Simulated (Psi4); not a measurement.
**SiN2H4 (Si(NH2)2): revPBE/aug-cc-pVDZ**

What is the vertical electron affinity of SiN2H4 (Si(NH2)2) at revPBE/aug-cc-pVDZ? 

The results are computed with Psi4 1.11.

4 further runs of the same task are left out: 4 set aside as unsound or not needed.

## 1. Starting point

SiN2H4 has 7 atoms, charge 0, and is taken as a singlet. As SMILES, `N[Si]N`. The coordinates come from a GFN2-xTB relaxation. This is one conformer, not always the lowest.

Bond lengths: Si1–N2 1.717 Å, Si1–N5 1.717 Å, N2–H3 1.004 Å, N2–H4 1.012 Å, N5–H6 1.005 Å, N5–H7 1.012 Å. Angles: N2–Si1–N5 98.7°, Si1–N2–H3 122.8°, Si1–N2–H4 125.0°, Si1–N5–H6 122.9°, Si1–N5–H7 125.1°, H3–N2–H4 112.1°, H6–N5–H7 112.0°.

## 2. Energy and gradient at revPBE/aug-cc-pVDZ

File h4n2si.xyz:

```xyz
7
H4N2Si
Si     0.009630     0.880650    -0.762080
N      1.303790     0.016250    -0.035980
H      2.268610     0.210470    -0.236220
H      1.196400    -0.748430     0.617520
N     -1.302450     0.053850    -0.024690
H     -2.263120     0.292130    -0.197200
H     -1.212860    -0.704930     0.638650
```

File job.py:

```python
import psi4

psi4.set_memory('1600 MB')
psi4.set_num_threads(1)
psi4.set_output_file('psi4.out', False)

with open('h4n2si.xyz') as f:
    atoms = ''.join(f.readlines()[2:])
mol = psi4.geometry('0 1\n' + atoms + 'symmetry c1')

psi4.set_options({
    'basis': 'aug-cc-pVDZ',
    'puream': True,
    'e_convergence': 1e-09,
    'd_convergence': 1e-08,
    'scf_type': 'pk',
    'dft_radial_points': 99,
    'dft_spherical_points': 590,
})

e, wfn = psi4.gradient('revpbe', return_wfn=True)
psi4.oeprop(wfn, 'QUADRUPOLE', 'MAYER_INDICES', 'MULLIKEN_CHARGES')
print('gradient / Eh bohr^-1')
print(e.np.round(6))
print(f'energy = {wfn.energy():.10f} Eh')
```

Command:

```
$ python job.py
```

psi4.out:

```text
[...]
  Running in c1 symmetry.
[...]
  Nuclear repulsion =  103.309387026185647
[...]
  Multiplicity = 1
[...]
  Nalpha       = 16
  Nbeta        = 16
[...]
    Number of basis functions: 109
[...]
   @RKS iter   1:  -400.59845826351528    1.87079e-01   1.19446e-02 ADIIS/DIIS
[...]
   @RKS iter  12:  -401.35604465580576   -2.44427e-12   1.05407e-09 DIIS
[...]
  @RKS Final Energy:  -401.35604465580576
   => Energetics <=
    Nuclear Repulsion Energy =            103.3093870261856466
    One-Electron Energy =                -757.7494778507464162
    Two-Electron Energy =                 289.2298202404560925
    DFT Exchange-Correlation Energy =     -36.1457740717010481
    Empirical Dispersion Energy =           0.0000000000000000
    VV10 Nonlocal Energy =                  0.0000000000000000
    Total Energy =                       -401.3560446558057606
[...]
  -Total Gradient:
     Atom            X                  Y                   Z
    ------   -----------------  -----------------  -----------------
       1       -0.000319444900    -0.026816525559     0.023173021951
       2       -0.007834341696     0.008633121557    -0.007273364353
       3       -0.011549953461    -0.002841866544     0.002716827345
       4       -0.001323532727     0.007966895339    -0.006864017273
       5        0.008508904112     0.008509966456    -0.007553848770
       6        0.011159367763    -0.003249650616     0.002583760215
       7        0.001358817360     0.007783898686    -0.006770105705
[...]
 Multipole Moments:
 ------------------------------------------------------------------------------------
     Multipole            Electronic (a.u.)      Nuclear  (a.u.)        Total (a.u.)
 ------------------------------------------------------------------------------------
 L = 1.  Multiply by 2.5417464519 to convert [e a0] to [Debye]
 Dipole X            :          0.0199212           -0.0274675           -0.0075463
 Dipole Y            :          1.7542868           -2.4197960           -0.6655093
 Dipole Z            :         -1.5182549            2.0940035            0.5757486
 Magnitude           :                                                    0.8800261
 L = 2.  Multiply by 1.3450342976 to convert [e a0^2] to [Debye ang]
 Quadrupole XX       :       -147.1546823          131.9335850          -15.2210973
 Quadrupole XY       :          1.6385824           -1.7742789           -0.1356965
[...]
  Mulliken Charges: (a.u.)
   Center  Symbol    Alpha    Beta     Spin     Total
       1    SI     6.72516  6.72516  0.00000  0.54967
       2     N     3.55925  3.55925  0.00000 -0.11851
       3     H     0.54641  0.54641  0.00000 -0.09283
       4     H     0.53175  0.53175  0.00000 -0.06349
       5     N     3.55952  3.55952  0.00000 -0.11905
       6     H     0.54618  0.54618  0.00000 -0.09236
       7     H     0.53172  0.53172  0.00000 -0.06344
   Total alpha = 16.00000, Total beta = 16.00000, Total charge = -0.00000
  Mayer Bond Indices:
[...]
```

Standard output:

```text
gradient / Eh bohr^-1
[[-0.000319 -0.026817  0.023173]
 [-0.007834  0.008633 -0.007273]
 [-0.01155  -0.002842  0.002717]
 [-0.001324  0.007967 -0.006864]
 [ 0.008509  0.00851  -0.007554]
 [ 0.011159 -0.00325   0.002584]
 [ 0.001359  0.007784 -0.00677 ]]
energy = -401.3560446558 Eh
```

It took 29 s on 1 thread of Intel Xeon 6975P-C (Granite Rapids), shared host; peak memory 0.64 GiB.

## 3. The doublet anion: a single-point energy at U-revPBE/aug-cc-pVDZ

File job.inp:

```
memory 1600 mb

molecule {
  -1 2
  Si     0.009630     0.880650    -0.762080
  N      1.303790     0.016250    -0.035980
  H      2.268610     0.210470    -0.236220
  H      1.196400    -0.748430     0.617520
  N     -1.302450     0.053850    -0.024690
  H     -2.263120     0.292130    -0.197200
  H     -1.212860    -0.704930     0.638650
  symmetry c1
  no_reorient
  no_com
}

set globals {
  reference            uks
  puream               true
  e_convergence        1e-09
  d_convergence        1e-08
  scf_type             pk
  dft_radial_points    99
  dft_spherical_points 590
  maxiter              200
}

E = energy("revpbe/aug-cc-pVDZ")
```

Command:

```
$ psi4 job.inp job.out -n 1
```

job.out:

```text
[...]
  Running in c1 symmetry.
[...]
  Nuclear repulsion =  103.309387026185647
[...]
  Multiplicity = 2
[...]
  Nalpha       = 17
  Nbeta        = 16
[...]
    Number of basis functions: 109
[...]
   @UKS iter   1:  -400.36641536613826    4.19121e-01   1.27433e-02 ADIIS/DIIS
[...]
   @UKS iter  17:  -401.34120439528886   -3.52429e-12   9.32747e-09 DIIS
[...]
   @S^2 Observed:                7.501171730E-01
[...]
    Orbital Energies [Eh]
    ---------------------
    Alpha Occupied:
       1A    -65.311952     2A    -13.869628     3A    -13.869590
       4A     -4.928984     5A     -3.337847     6A     -3.335558
       7A     -3.331152     8A     -0.660932     9A     -0.633946
      10A     -0.344768    11A     -0.327634    12A     -0.304603
      13A     -0.234907    14A     -0.139649    15A     -0.089821
      16A     -0.077513    17A      0.058269
    Alpha Virtual:
      18A      0.064917    19A      0.071943    20A      0.078865
      21A      0.100508    22A      0.110344    23A      0.121502
      24A      0.123206    25A      0.152204    26A      0.168877
[...]
  @UKS Final Energy:  -401.34120439528886
   => Energetics <=
    Nuclear Repulsion Energy =            103.3093870261856466
    One-Electron Energy =                -761.8182970397381268
    Two-Electron Energy =                 293.3942416318652135
    DFT Exchange-Correlation Energy =     -36.2265360136015744
    Empirical Dispersion Energy =           0.0000000000000000
    VV10 Nonlocal Energy =                  0.0000000000000000
    Total Energy =                       -401.3412043952888553
[...]
 Multipole Moments:
 ------------------------------------------------------------------------------------
     Multipole            Electronic (a.u.)      Nuclear  (a.u.)        Total (a.u.)
 ------------------------------------------------------------------------------------
 L = 1.  Multiply by 2.5417464519 to convert [e a0] to [Debye]
 Dipole X            :         -0.2425957            0.2517682            0.0091725
 Dipole Y            :        -21.8191944           22.4292350            0.6100406
 Dipole Z            :         18.8820516          -19.4094904           -0.5274388
 Magnitude           :                                                    0.8064895
[...]
```

Run time: 35 s. Hardware: 1 thread of Intel Xeon 6975P-C (Granite Rapids), shared host; peak memory 0.64 GiB.

## 4. Outcome

At revPBE/aug-cc-pVDZ:

```
                                         quantity          value
                     singlet SiN2H4: total energy  -401.35604 Eh
                    singlet SiN2H4: dipole moment         2.24 D
                      singlet SiN2H4: HOMO energy       -5.36 eV
                      singlet SiN2H4: LUMO energy       -1.23 eV
                    singlet SiN2H4: HOMO–LUMO gap        4.13 eV
         singlet SiN2H4: largest force on an atom     1.823 eV/Å
                      doublet anion: total energy  -401.34120 Eh
doublet anion: HOMO energy (highest over α and β)        1.59 eV
 doublet anion: LUMO energy (lowest over α and β)        1.77 eV
                              doublet anion: ⟨S²⟩          0.750
vertical electron affinity (to the doublet anion)      -0.404 eV
```

What this shows: The anion lies 0.40 eV (9.3 kcal/mol) above the neutral: the electron isn't bound at this level, and such a value depends on the basis. The largest force (singlet SiN2H4) is 1.82 eV/Å: the shape isn't a stationary point for this species at this level. Mulliken charges (singlet SiN2H4) run from -0.12 on N5 to +0.55 on Si1; in a basis this large or diffuse they mean little. The HOMO (doublet anion) lies at positive energy, 1.59 eV, as semi-local functionals often give for anions; only total energies tell whether the electron is bound.
